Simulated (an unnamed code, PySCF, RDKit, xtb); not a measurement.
**Solving BSiH4O, step by step**

Only the formula BSiH4O is given (odd number of electrons). Aim: find the structure of lowest free energy at 298.15 K, then its properties.

The funnel: GFN2-xTB relaxations, single points with a density functional, relaxations at PBE0-D3(BJ)/def2-SVP, harmonic vibrations, and a last energy at a higher level. All values are calculated.

6 further runs of the same task are left out: 1 that didn't finish, 5 set aside as unsound or not needed.

### Step 1. Drawing up candidates

A program enumerates the bonding patterns with one Lewis structure each (two rings at most, one unusual centre or charged pair), with their diastereomers. O–O, O–halogen and N–halogen bonds and N–N–N chains are not drawn. That gives 15 candidates.

c121 [BH3-][SiH+][O]; c148 O[B][SiH3]; c187 [BH][SiH2]O; c258 [O][BH2-][SiH2+]; c272 [BH2-]1[OH+][SiH]1; c345 B[SiH]O; c354 [OH2+][BH-]=[SiH]; c473 BO[SiH2]; c603 B[SiH2][O]; c657 OB[SiH2]; c833 [BH]O[SiH3]; c847 [O]B[SiH3]; c851 [BH3-][O+]=[SiH]; c858 [BH][SiH-][OH2+]; c925 [BH][OH+][SiH2-].

Candidates are built by distance geometry, with a force field where one applies, in up to four conformers (letters a to d). 6 starts with atoms placed at random are added, to find patterns that the rules miss.

**Question.** With final energies at CCSD(T)/def2-SVP + MP2/def2-TZVPP - MP2/def2-SVP, which structure will this search put lowest in free energy, and by what margin?

| quantity | value |
| --- | --- |
| lowest structure found | BO[SiH2], doublet, C1 |
| next finalist | [BH]O[SiH3], doublet, 11.4 kcal/mol higher in G |
| share at equilibrium, among the finalists | 100.0 % |
| harmonic wavenumbers, lowest and highest (PBE0-D3(BJ)/def2-SVP) | 59 and 2645 cm⁻¹ |
| rotational constants, same geometry | 1.688, 0.2001, 0.1822 cm⁻¹ |
| dipole moment (PBE0/def2-TZVPD) | 1.00 D |
| HOMO energy (highest over α and β) (PBE0/def2-TZVPD) | -6.46 eV |
| LUMO energy (lowest over α and β) (PBE0/def2-TZVPD) | -2.60 eV |
| lowest excitation (TD-B3LYP/def2-SVPD) | 4.11 eV (f = 0.002) |
| strongest of the states computed, same level | 4.22 eV (f = 0.031) |
| vertical ionisation energy (to the singlet cation) | 8.79 eV |
| vertical electron affinity | 0.87 eV |
| vertical quartet less doublet | +5.21 eV |

The search ends on `BO[SiH2]`. Among the finalists first place is clear (11.4 kcal/mol); structures outside the list aren't covered. GFN2-xTB, HF/STO-3G, r2SCAN-D4/def2-SVP, PBE0-D3(BJ)/def2-SVP, HF/def2-SVP and MP2/def2-SVP already put its bonding pattern lowest among the structures in one piece. The stability test raises a flag; for an open shell a flag towards a general spinor solution can be the free rotation of the spin. Lowest found is not proven lowest: the search is finite, and each finalist counts with one conformer. Patterns outside the rules of the enumeration were met only by chance.

53 of the runs behind this: inputs of 7 atoms; 1 unconverged or failed. One program was a development build of the unnamed code.
